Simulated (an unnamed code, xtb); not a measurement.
## Loss of HF: C3H5F → C3H4 + HF

Species: C3H5F `C/C=C\F`, singlet; C3H4 (propyne) `C#CC`, singlet; HF (hydrogen fluoride), singlet. 

Shapes, held fixed at every level: PBE0-D4/def2-TZVP. Programs: unnamed code, xtb 6.7.1. Electronic energies: no zero-point or thermal term.

Task: Estimate ΔE of this reaction.

Result: The highest level, CCSD(T)/CBS estimate, gives ΔE = +97.7 kJ/mol; the levels span +88.2 to +176.4. GFN1-xTB strays far from the other rows. The column of differences is taken from that level and isn't an error. No measured value is set beside it here. The CBS estimate extrapolates MP2 from def2-TZVPP and def2-QZVPP and adds CCSD(T) − MP2 in the triple-zeta set, cores frozen.

```
               level                    kind  ΔE (kJ/mol)  less CCSD(T)/CBS estimate
            GFN1-xTB          semi-empirical       +176.4                      +78.7
       HF/def2-TZVPP            Hartree–Fock        +99.9                       +2.2
   PBE-D4/def2-TZVPP                     GGA       +127.6                      +29.9
 B3LYP-D4/def2-TZVPP           global hybrid       +114.6                      +16.9
  wB97X-V/def2-TZVPP  range-separated hybrid       +127.5                      +29.8
      MP2/def2-TZVPP     perturbation theory        +88.2                       -9.5
  CCSD(T)/def2-TZVPP   coupled cluster or CI       +101.8                       +4.1
     CCSD/def2-TZVPP   coupled cluster or CI       +101.7                       +4.0
CCSD(T)/CBS estimate   coupled cluster or CI        +97.7                        0.0
```

Timing: PBE0-D4/def2-TZVP vibrational analysis in the unnamed code (2 runs, 2 to 7 atoms), 1.2 to 21 s each on 2 to 4 threads. Some hosts were shared with other jobs. The unnamed code was a development build.
